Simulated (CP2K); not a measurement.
**C4H10S (1-butanethiol): GFN2-xTB**

Aim: the energy change on altering one bond length of C4H10S (1-butanethiol) at GFN2-xTB, from 2 runs. 

The calculation is run with CP2K 2026.2.

4 further runs of the same task are left out: 1 that didn't finish, 3 set aside as unsound or not needed.

**1. The molecule**

The species is C4H10S (15 atoms), meant as a singlet with charge 0. SMILES: `CCCCS`. The shape is that of a PBE0-D4/def2-TZVP optimisation. This is one conformer, not always the lowest.

Bond lengths: C1–C2 1.519 Å, C2–C3 1.521 Å, C3–C4 1.516 Å, C4–S5 1.811 Å, C1–H6 1.093 Å, C1–H7 1.092 Å, C1–H8 1.093 Å, C2–H9 1.096 Å, C2–H10 1.096 Å, C3–H11 1.096 Å, C3–H12 1.095 Å, C4–H13 1.094 Å, C4–H14 1.093 Å, S5–H15 1.343 Å. Some angles: C1–C2–C3 112.7°, C2–C3–C4 112.6°, C3–C4–S5 114.4°, C1–C2–H9 109.7°, C1–C2–H10 109.7°, C3–C2–H9 109.4°, C3–C2–H10 109.2°, C2–C1–H6 111.1°, C2–C1–H7 111.5°, C2–C1–H8 111.1°.

**2. Energy and forces at GFN2-xTB**

The input, job.inp:

```
&GLOBAL
   PROJECT job
   RUN_TYPE ENERGY_FORCE
   PRINT_LEVEL MEDIUM
&END GLOBAL

&FORCE_EVAL
   METHOD QUICKSTEP
   &DFT
      ! Quickstep
      &QS
         METHOD XTB
         EPS_DEFAULT 1.0E-10
         &XTB
            GFN_TYPE TBLITE
            &TBLITE
               METHOD GFN2
            &END TBLITE
            CHECK_ATOMIC_CHARGES F
         &END XTB
      &END QS
      &POISSON
         PERIODIC NONE
         POISSON_SOLVER ANALYTIC
      &END POISSON
      &SCF
         SCF_GUESS ATOMIC
         EPS_SCF 1.0E-07
         MAX_SCF 150
         ADDED_MOS 2
         &DIAGONALIZATION
            ALGORITHM STANDARD
         &END DIAGONALIZATION
         &MIXING
            METHOD DIRECT_P_MIXING
            ALPHA 0.4
         &END MIXING
         &SMEAR ON
            METHOD FERMI_DIRAC
            ELECTRONIC_TEMPERATURE [K] 300
         &END SMEAR
      &END SCF
      &PRINT
         &MOMENTS
            PERIODIC F
            REFERENCE COM
            MAX_MOMENT 1
         &END MOMENTS
         &MO ON
            ENERGIES T
            OCCUPATION_NUMBERS T
            NDIGITS 6
            &EACH
               QS_SCF 0
            &END EACH
            ADD_LAST NUMERIC
         &END MO
         &HIRSHFELD OFF
         &END HIRSHFELD
      &END PRINT
   &END DFT
   &SUBSYS
      ! vacuum box
      &CELL
         ABC 22.1 17.9 18.7
         PERIODIC NONE
      &END CELL
      &COORD
         C     -2.177500     0.034500     0.146000
         C     -0.850100     0.015500    -0.592000
         C      0.344200     0.092700     0.347100
         C      1.667600     0.064700    -0.391700
         S      3.123200     0.226900     0.673800
         H     -2.257200    -0.810900     0.834800
         H     -3.021300    -0.019300    -0.545300
         H     -2.287200     0.949500     0.734500
         H     -0.777800    -0.895400    -1.197500
         H     -0.808900     0.852900    -1.298100
         H      0.307500    -0.744500     1.054000
         H      0.289500     1.004100     0.951200
         H      1.740500     0.912500    -1.078900
         H      1.763200    -0.840700    -0.995600
         H      2.922200    -0.893000     1.387000
      &END COORD
      &TOPOLOGY
         &CENTER_COORDINATES
         &END CENTER_COORDINATES
      &END TOPOLOGY
   &END SUBSYS
   ! extra output
   &PRINT
      &FORCES ON
      &END FORCES
   &END PRINT
&END FORCE_EVAL
```

Command:

```sh
$ OMP_NUM_THREADS=1 cp2k.psmp -i job.inp > job.out 2>&1
```

What it wrote:

```text
CP2K| version string:                                       CP2K version 2026.2
[...]
 GLOBAL| Method name                                                        CP2K
[...]
 GLOBAL| Run type                                                   ENERGY_FORCE
[...]
                             - Atoms:                                         15
[...]
                             - Spherical basis functions:                     35
[...]
 Number of electrons:                                                         32
[...]
  *** SCF run converged in    14 steps ***
[...]
  Fermi energy:                                                -0.23269537176565
[...]
 TB_DIPOLE| Moment [Debye]         -1.63813992      -0.85399986      -0.18548615
 TB_DIPOLE| Derivative [a.u.]       0.00000000       0.00000000       0.00000000
[...]
 ENERGY| Total FORCE_EVAL ( QS ) energy [hartree]            -16.906858506573183
 FORCES| Atomic forces [hartree/bohr]
 FORCES|   Atom     x               y               z               |f|
 FORCES|      1 -5.24418622E-03  3.01705737E-04  5.53575239E-03   7.63132164E-03
 FORCES|      2  5.33190125E-04  1.82463904E-04 -9.03591411E-03   9.05347053E-03
 FORCES|      3  8.30814940E-04 -3.33241598E-04  1.06837143E-02   1.07211498E-02
 FORCES|      4 -3.78792436E-03  1.28620544E-03 -1.12205648E-02   1.19123369E-02
 FORCES|      5  1.50791041E-03 -3.81619289E-03  5.55959587E-03   6.90986456E-03
 FORCES|      6  1.29886883E-03  1.79203324E-03 -2.27261542E-03   3.17225854E-03
 FORCES|      7  3.56641598E-03  7.23732235E-05  4.43768521E-04   3.59464759E-03
 FORCES|      8  1.42568341E-03 -2.10141845E-03 -2.14038560E-03   3.32111174E-03
 FORCES|      9 -3.29486497E-04 -2.22571477E-06  2.23272121E-03   2.25690282E-03
 FORCES|     10 -4.89316046E-04  1.08075542E-04  2.18666028E-03   2.24334431E-03
 FORCES|     11 -1.56038424E-04 -5.88667083E-04 -1.48721484E-03   1.60707339E-03
 FORCES|     12 -4.14279081E-04  4.51517531E-04 -1.92057237E-03   2.01595969E-03
 FORCES|     13 -1.74978710E-04  4.60047074E-04  1.52526202E-03   1.60271179E-03
[...]
```

Run time: 0.25 s. Hardware: 1 thread of Arm Neoverse V2, shared host.

**3. The distorted shape, same level**

The input, molecule.inp:

```
&GLOBAL
  PROJECT_NAME molecule
  RUN_TYPE ENERGY_FORCE
  PRINT_LEVEL MEDIUM
&END GLOBAL

&FORCE_EVAL
  METHOD QUICKSTEP
  &DFT
    ! Quickstep
    &QS
      METHOD XTB
      EPS_DEFAULT 1.0E-10
      &XTB
        GFN_TYPE TBLITE
        &TBLITE
          METHOD GFN2
        &END TBLITE
        CHECK_ATOMIC_CHARGES F
      &END XTB
    &END QS
    &POISSON
      PERIODIC NONE
      POISSON_SOLVER ANALYTIC
    &END POISSON
    ! self-consistent field
    &SCF
      SCF_GUESS ATOMIC
      EPS_SCF 1.0E-07
      MAX_SCF 150
      ADDED_MOS 2
      &DIAGONALIZATION
        ALGORITHM STANDARD
      &END DIAGONALIZATION
      &MIXING
        METHOD DIRECT_P_MIXING
        ALPHA 0.4
      &END MIXING
      &SMEAR ON
        METHOD FERMI_DIRAC
        ELECTRONIC_TEMPERATURE [K] 300
      &END SMEAR
    &END SCF
    &PRINT
      &MOMENTS
        PERIODIC F
        REFERENCE COM
        MAX_MOMENT 1
      &END MOMENTS
      &MO ON
        ENERGIES T
        OCCUPATION_NUMBERS T
        NDIGITS 6
        &EACH
          QS_SCF 0
        &END EACH
        ADD_LAST NUMERIC
      &END MO
      &HIRSHFELD OFF
      &END HIRSHFELD
    &END PRINT
  &END DFT
  ! structure
  &SUBSYS
    ! box in angstrom
    &CELL
      ABC 22.1 18.3 18.7
      PERIODIC NONE
    &END CELL
    &COORD
      C     -2.129682     0.541723    -0.267266
      C     -0.802282     0.522723    -1.005266
      C      0.392018     0.599923    -0.066166
      C      1.715418     0.571923    -0.804966
      S      3.171018     0.734123     0.260534
      H     -2.257200    -0.810900     0.834800
      H     -2.973482     0.487923    -0.958566
      H     -2.239382     1.456723     0.321234
      H     -0.729982    -0.388177    -1.610766
      H     -0.761082     1.360123    -1.711366
      H      0.355318    -0.237277     0.640734
      H      0.337318     1.511323     0.537934
      H      1.788318     1.419723    -1.492166
      H      1.811018    -0.333477    -1.408866
      H      2.970018    -0.385777     0.973734
    &END COORD
    &TOPOLOGY
      &CENTER_COORDINATES
      &END CENTER_COORDINATES
    &END TOPOLOGY
  &END SUBSYS
  ! extra output
  &PRINT
    &FORCES ON
    &END FORCES
  &END PRINT
&END FORCE_EVAL
```

Command:

```sh
$ OMP_NUM_THREADS=1 cp2k.psmp molecule.inp > molecule.out
```

What it wrote:

```text
CP2K| version string:                                       CP2K version 2026.2
[...]
 GLOBAL| Method name                                                        CP2K
[...]
 GLOBAL| Run type                                                   ENERGY_FORCE
[...]
                             - Atoms:                                         15
[...]
                             - Spherical basis functions:                     35
[...]
 Number of electrons:                                                         32
[...]
  *** SCF run converged in    14 steps ***
[...]
  Fermi energy:                                                -0.27797108165927
[...]
 TB_DIPOLE| Moment [Debye]         -1.26516662      -0.18784245      -0.81616145
 TB_DIPOLE| Derivative [a.u.]       0.00000000       0.00000000       0.00000000
[...]
 ENERGY| Total FORCE_EVAL ( QS ) energy [hartree]            -16.820736164171727
 FORCES| Atomic forces [hartree/bohr]
 FORCES|   Atom     x               y               z               |f|
 FORCES|      1 -1.57295000E-03 -3.15744881E-02  2.70131081E-02   4.15828147E-02
 FORCES|      2 -5.38012168E-03 -1.07693424E-02  2.97570874E-03   1.24007777E-02
 FORCES|      3  2.03929479E-03  1.87609677E-04  1.05665845E-02   1.07632071E-02
 FORCES|      4 -3.45787368E-03  1.30989006E-03 -1.14883714E-02   1.20687770E-02
 FORCES|      5  1.41199638E-03 -3.88634664E-03  5.58562780E-03   6.94957998E-03
 FORCES|      6  5.71507725E-03  6.15593606E-02 -4.98969561E-02   7.94476130E-02
 FORCES|      7  2.88078697E-03 -1.00421585E-02  7.29841641E-03   1.27440481E-02
 FORCES|      8  1.52195012E-03 -1.15319124E-02  6.07109551E-03   1.31209579E-02
 FORCES|      9 -1.04719096E-05  3.05597740E-04  1.64175561E-03   1.66998836E-03
 FORCES|     10 -3.13866416E-03  1.52193367E-03  2.73204193E-03   4.43075027E-03
 FORCES|     11 -1.11560778E-03 -2.43554356E-04 -2.00096828E-03   2.30386057E-03
 FORCES|     12 -3.89045725E-04  3.10036163E-04 -1.76224540E-03   1.83111656E-03
 FORCES|     13  6.23628981E-05  5.67181345E-04  1.41123031E-03   1.52222035E-03
[...]
```

Run time: 0.24 s. Hardware: 1 thread of Arm Neoverse V2, shared host.

**4. Results**

Level: GFN2-xTB.

| quantity | value |
| --- | --- |
| first shape: total energy | -16.90686 Eh |
| first shape: dipole moment (from atomic charges alone) | 1.86 D |
| first shape: HOMO energy | -10.05 eV |
| first shape: LUMO energy | -5.45 eV |
| first shape: HOMO–LUMO gap | 4.60 eV |
| first shape: largest force on an atom | 0.613 eV/Å |
| distorted shape: total energy | -16.82074 Eh |
| distorted shape: dipole moment (from atomic charges alone) | 1.52 D |
| distorted shape: HOMO energy | -10.10 eV |
| distorted shape: LUMO energy | -6.69 eV |
| distorted shape: HOMO–LUMO gap | 3.41 eV |
| distorted shape: largest force on an atom | 4.085 eV/Å |
| energy change with the C1–H6 bond stretched from 1.093 to 1.749 Å | 2.344 eV |

What this shows: One bond (distorted shape) is far stretched, which a spin-restricted single reference describes badly. With the C1–H6 bond stretched from 1.093 to 1.749 Å the energy rises by 2.34 eV (54 kcal/mol). The first shape isn't relaxed at this level, so the change isn't measured from a minimum. A restricted reference can't describe the breaking bond well at this length. The largest force (first shape) is 0.61 eV/Å: the shape isn't a stationary point for this species at this level. The dipole (first shape) comes from point charges on the atoms alone, without atomic dipoles, so it is partial. The dipole (distorted shape) comes from point charges on the atoms alone, without atomic dipoles, so it is partial.
